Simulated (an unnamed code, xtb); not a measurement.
Bond length: GFN1-xTB against CCSD(T) for 12 species with O–H bonds (Å; each level at its own relaxed geometries; xtb for GFN1-xTB; the unnamed code for the rest; where no basis is named, def2-TZVP; correlated levels with the program's default frozen cores; DFT functionals carry a dispersion term only where D3 is named; B3LYP without a tag has the VWN-RPA local term).

```csv
species,quantity,GFN1-xTB,B3LYP/6-31G*,CCSD(T),GFN1-xTB − CCSD(T)
"CH(OH), singlet",mean O–H bond,0.976,0.976,0.971,+0.005
"Li(OH), singlet",mean O–H bond,0.955,0.958,0.952,+0.003
"[HOSi]+, singlet",mean O–H bond,0.962,0.971,0.967,-0.005
"[BH(OH)]+, singlet",mean O–H bond,0.966,0.973,0.969,-0.003
"[AlH(OH)]+, singlet",mean O–H bond,0.962,0.961,0.957,+0.005
"[GeHO]+, singlet",mean O–H bond,0.963,0.972,0.968,-0.004
"[H3O2]+, singlet",mean O–H bond,0.993,0.992,0.987,+0.006
"methanol, singlet",mean O–H bond,0.965,0.969,0.963,+0.001
"BH2(OH), singlet",mean O–H bond,0.961,0.969,0.965,-0.004
"water, singlet",mean O–H bond,0.958,0.969,0.963,-0.005
"[CH3O]+, singlet",mean O–H bond,0.990,0.989,0.985,+0.004
"K(OH), singlet",mean O–H bond,0.967,0.965,0.959,+0.008
```

Over these rows GFN1-xTB lies above CCSD(T) in 7 and below it in 5. Mean signed difference +0.001 Å (median +0.002), mean absolute 0.005 Å. Range: -0.005 ([HOSi]+, singlet) to +0.008 (K(OH), singlet); nearest: methanol, singlet.

CCSD(T) is a level with limits of its own, so these are differences from it and not errors. Atoms up to krypton are treated without relativity. How the rows were picked: each rests on the lowest structure that CCSD(T) found for a species, here main-group singlets alone whose bonds of this kind lie within 0.06 Å of each other, and only if it has the bonds drawn (isomer and cluster sets apart). 16 such values of this class stand on points that pass the checks (modes over 15 cm⁻¹, clear bonding, no singlet with degenerate open orbitals and, where defined, T1 under 0.022 for singlets or 0.03 for open shells and <S²> within 0.1 of the pure value); d metals and atoms beyond krypton are not taken. For 13 of them GFN1-xTB reaches like points (same bonds, angles within 12°, torsions within 30°, angle sums at three-coordinate atoms within 8°) that pass too; the other 3 are left out, so the spread may be understated. These 12, one a species, are a random draw from those not tabulated elsewhere. Differences are taken before rounding.

CH(OH), singlet: The log notes that the restricted HF determinant, a minimum among restricted ones, is lowered by spin polarisation, as is common in HF with low-lying triplets, stretched bonds or diradicals.
